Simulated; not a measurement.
Born–Oppenheimer molecular dynamics of AlH₅O (7 atoms, charge 0, multiplicity 1). It goes on from the last frame of an earlier run, with new velocities.

The calculation used RKS PBE/def2-SVP.

- ensemble: NVE (velocity Verlet)
- time step: 0.5 fs
- steps asked: 166
- starting velocities drawn for: 300 K
- seed: 73974

Frames 5 fs apart, positions in Å.

Velocities at 20 fs (Å/ps):

```
O -1.03 -4.80 -1.71
Al 0.71 2.54 2.75
H 24.74 -10.60 0.01
H -21.63 -2.89 4.28
H -12.05 -5.96 -14.92
H -0.88 18.97 -15.36
H 7.16 8.60 -20.44
```

```xyz
7
Properties=species:S:1:pos:R:3 time_fs=20 energy_less_start_eV=0.007 T=289
O -0.121 -1.138 -0.136
Al 0.125 0.859 -0.143
H -0.740 -1.679 -0.620
H -0.014 -1.592 0.751
H 0.200 1.048 -1.756
H -1.025 1.366 0.883
H 1.666 0.737 0.397
7
Properties=species:S:1:pos:R:3 time_fs=25 energy_less_start_eV=0.018 T=274
O -0.122 -1.163 -0.135
Al 0.132 0.872 -0.132
H -0.697 -1.766 -0.703
H -0.112 -1.571 0.729
H 0.092 1.027 -1.788
H -1.032 1.458 0.793
H 1.673 0.794 0.327
7
Properties=species:S:1:pos:R:3 time_fs=30 energy_less_start_eV=-0.008 T=313
O -0.128 -1.194 -0.138
Al 0.143 0.884 -0.131
H -0.610 -1.726 -0.756
H -0.191 -1.589 0.773
H -0.078 1.015 -1.718
H -1.056 1.534 0.725
H 1.666 0.868 0.338
7
Properties=species:S:1:pos:R:3 time_fs=35 energy_less_start_eV=0.003 T=295
O -0.129 -1.216 -0.128
Al 0.153 0.895 -0.136
H -0.596 -1.715 -0.856
H -0.293 -1.640 0.727
H -0.254 1.003 -1.670
H -1.070 1.566 0.710
H 1.674 0.945 0.416
7
Properties=species:S:1:pos:R:3 time_fs=40 energy_less_start_eV=0.009 T=285
O -0.128 -1.232 -0.118
Al 0.160 0.905 -0.141
H -0.569 -1.641 -0.872
H -0.415 -1.741 0.668
H -0.374 0.981 -1.698
H -1.037 1.533 0.749
H 1.651 1.010 0.487
7
Properties=species:S:1:pos:R:3 time_fs=45 energy_less_start_eV=0.010 T=284
O -0.124 -1.243 -0.103
Al 0.162 0.914 -0.149
H -0.564 -1.548 -0.930
H -0.533 -1.815 0.595
H -0.375 0.938 -1.699
H -0.986 1.455 0.838
H 1.608 1.055 0.498
7
Properties=species:S:1:pos:R:3 time_fs=50 energy_less_start_eV=-0.005 T=307
O -0.124 -1.256 -0.090
Al 0.158 0.920 -0.156
H -0.531 -1.399 -0.980
H -0.603 -1.800 0.533
H -0.274 0.886 -1.678
H -0.956 1.360 0.947
H 1.628 1.086 0.446
7
Properties=species:S:1:pos:R:3 time_fs=55 energy_less_start_eV=0.013 T=279
O -0.119 -1.259 -0.087
Al 0.150 0.921 -0.153
H -0.494 -1.286 -0.973
H -0.723 -1.779 0.526
H -0.155 0.840 -1.734
H -0.938 1.262 1.006
H 1.694 1.113 0.330
7
Properties=species:S:1:pos:R:3 time_fs=60 energy_less_start_eV=0.050 T=223
O -0.113 -1.258 -0.080
Al 0.145 0.917 -0.145
H -0.503 -1.244 -1.007
H -0.795 -1.661 0.449
H -0.071 0.809 -1.793
H -0.937 1.186 0.995
H 1.718 1.141 0.171
7
Properties=species:S:1:pos:R:3 time_fs=65 energy_less_start_eV=0.054 T=217
O -0.106 -1.249 -0.086
Al 0.146 0.907 -0.138
H -0.456 -1.251 -0.979
H -0.911 -1.538 0.449
H -0.062 0.801 -1.752
H -0.987 1.161 0.962
H 1.703 1.181 0.039
7
Properties=species:S:1:pos:R:3 time_fs=70 energy_less_start_eV=0.003 T=296
O -0.106 -1.237 -0.085
Al 0.150 0.892 -0.134
H -0.393 -1.288 -1.050
H -0.909 -1.357 0.432
H -0.161 0.813 -1.694
H -1.056 1.181 0.923
H 1.710 1.239 0.000
7
Properties=species:S:1:pos:R:3 time_fs=75 energy_less_start_eV=-0.024 T=337
O -0.103 -1.219 -0.091
Al 0.154 0.873 -0.131
H -0.316 -1.344 -1.019
H -0.951 -1.217 0.425
H -0.343 0.838 -1.705
H -1.073 1.212 0.872
H 1.709 1.294 0.058
```

Of the whole run (83 fs, mean temperature of the second half 278 K): The conserved energy stayed within 0.094 meV per atom of its start (net change 0.071 meV per atom), so the integration is sound. A run of 0.083 ps of so small a system gives no equilibrium averages.

Run time: 2.6 min on 1 thread of Arm Neoverse V2, on a shared host, peak memory 0.092 GiB.
